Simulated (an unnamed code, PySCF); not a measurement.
Species: sum formula H7Si2NO6, charge 0, multiplicity 1. 
Geometry from a B3LYP-D3(BJ)/def2-TZVP (unnamed code) optimisation:
```
N
H 1 1.0098
Si 1 1.7103 2 117.04
O 3 1.6325 1 113.05 2 35.70
H 4 0.9601 3 117.11 1 69.92
O 3 1.6349 4 104.45 5 -165.14
H 6 0.9639 3 113.81 4 -153.28
O 3 1.6599 4 112.64 5 -45.59
H 8 0.9614 3 115.70 4 -83.64
Si 1 1.7162 2 116.63 3 -156.39
O 10 1.6349 1 112.57 2 -19.35
H 11 0.9606 10 116.54 1 -92.53
O 10 1.6369 11 108.22 12 30.32
H 13 0.9667 10 113.19 11 -155.53
O 10 1.6490 11 108.53 12 151.73
H 15 0.9612 10 117.26 11 -65.31
```


Property: enthalpy of formation at 298 K (from the atomisation energy, B3LYP-D3(BJ)/def2-TZVP harmonic zero-point and thermal terms from PySCF, and the atoms' enthalpies of formation in the G2/97 table, which holds older values for B and Si; no spin-orbit terms, and no core term in the frozen-core levels), in kJ/mol. Valence correlation only, unless marked. Open shells are spin-unrestricted. No spin-orbit coupling. No relativistic terms. The coupled-cluster limit lacks core correlation, which all-electron functionals hold. CBS(X,Y): correlation extrapolated as X^-3; Hartree-Fock from the larger set. The bracket is a focal-point correction in the basis named.

```
level                            program  enthalpy of formation at 298 K (kJ/mol)
------------------------  --------------  ---------------------------------------
HF/cc-pV(D+d)Z                   unnamed                                    232.6
HF/aug-cc-pV(T+d)Z               unnamed                                    -47.1
SVWN5/def2-TZVPD                 unnamed                                  -3198.8
revPBE-D4/def2-TZVPD     unnamed + dftd4                                  -2004.7
r2SCAN-D3(BJ)/def2-TZVPD  unnamed + dftd3                                  -2124.6
PBE0/STO-3G                      unnamed                                  -1548.7
PBE0/6-31G*                      unnamed                                  -1770.9
```

**Question.** What does RI-MP2/CBS(cc-pV(T+d)Z,cc-pV(Q+d)Z)+[CCSD(T)-MP2]/cc-pV(T+d)Z (unnamed code) give?

**Answer.** -2200.0 kJ/mol, so PBE0/6-31G* differs from it by 429.1 kJ/mol.
